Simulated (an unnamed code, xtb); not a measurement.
Breaking the S1–H2 bond in H2S (SMILES S) (multiplicity 1 held, fragments rigid). Energies count from the point at 1.343 Å.
Geometry at that point (charge 0, multiplicity 1):
```xyz
3

S     -0.00037     0.10311     0.00000
H     -0.96731    -0.82833     0.00000
H      0.97319    -0.82142     0.00000
```

Restricted levels (R-, RO-) in cc, def2 and unpolarised 6-31G sets keep to the state of the molecule at rest. U- levels take the lowest unrestricted solution at each point, which mixes spins at long bonds. Active spaces are followed from a long bond inwards. Levels need not reach the same state.

Cores are frozen in the correlated methods.

The values were computed with the unnamed code (Gaussian basis) for Hartree–Fock, density functionals and correlated methods; xtb for the GFN methods. Each number belongs to the level named beside it. The GFN methods have no spin term and hold the electronic entropy of 300 K.

```
level                                 energy at R = 4.296 Å (kJ/mol)
------------------------------------  ------------------------------
GFN2-xTB                                                       412.5
U-HF/cc-pV(T+d)Z                                               286.0
R-r2SCAN/cc-pV(T+d)Z                                           570.5
U-r2SCAN/cc-pV(T+d)Z                                           391.3
R-B3LYP/cc-pV(T+d)Z                                            577.0
U-wB97X-V/cc-pV(T+d)Z                                          397.7
R-MP2/cc-pV(T+d)Z                                                ___
R-CCSDT/cc-pV(T+d)Z                                            394.6
SC-NEVPT2 on CASSCF(4,3)/cc-pV(T+d)Z                             ___
```

Problem. Complete the blanks.

Solution. 
- R-MP2/cc-pV(T+d)Z, energy at R = 4.296 Å (kJ/mol): 486.2
- SC-NEVPT2 on CASSCF(4,3)/cc-pV(T+d)Z, energy at R = 4.296 Å (kJ/mol): 376.4

Doubts at one or more of the structures used: a spin-contaminated determinant (U-HF/cc-pV(T+d)Z, U-r2SCAN/cc-pV(T+d)Z, U-wB97X-V/cc-pV(T+d)Z); a restricted determinant that unrestricted orbitals would lower (R-r2SCAN/cc-pV(T+d)Z, R-B3LYP/cc-pV(T+d)Z, R-MP2/cc-pV(T+d)Z, R-CCSDT/cc-pV(T+d)Z); other coupled-cluster roots lie near (R-CCSDT/cc-pV(T+d)Z); active orbitals that take no part (SC-NEVPT2 on CASSCF(4,3)/cc-pV(T+d)Z).

The unnamed code is a first-principles code.
